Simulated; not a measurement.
Species: methanedithione, CS₂, charge 0, multiplicity 1. SMILES: S=C=S
Coordinates optimised at B3LYP-D3(BJ)/def2-TZVP:
```
C
S 1 1.5527
S 1 1.5527 2 180.00
```
Charge 0, spin multiplicity 1.

Wanted: vertical triplet-singlet gap, E(triplet) - E(singlet), in eV. Set-up: non-relativistic; six Cartesian d functions in 6-31G* and its kin unless marked 5d; frozen cores in correlated levels; UHF or UKS for open shells; each state is the SCF solution reached for its charge and spin; spin-orbit terms left out; dispersion terms only where a functional's name holds one. First-principles rows: single points at B3LYP-D3(BJ) geometries. Levels can end on unlike triplets.

```tsv
species	coefficient	E at MP2/6-31G*, Eh	E at PBE/def2-TZVPD, Eh
charge 0, triplet	+1	-833.11345	-834.02922
charge 0, singlet	-1	-833.26450	-834.15488
```

 1 Eh = 27.2114 eV.

### Question
Work the quantity out at each level.

### Answer

- MP2/6-31G*: the sum of coefficient times E is 0.15105 Eh, or 4.110 eV. Result: 4.11 eV.
- PBE/def2-TZVPD: the sum of coefficient times E is 0.12566 Eh, or 3.419 eV. Result: 3.42 eV.
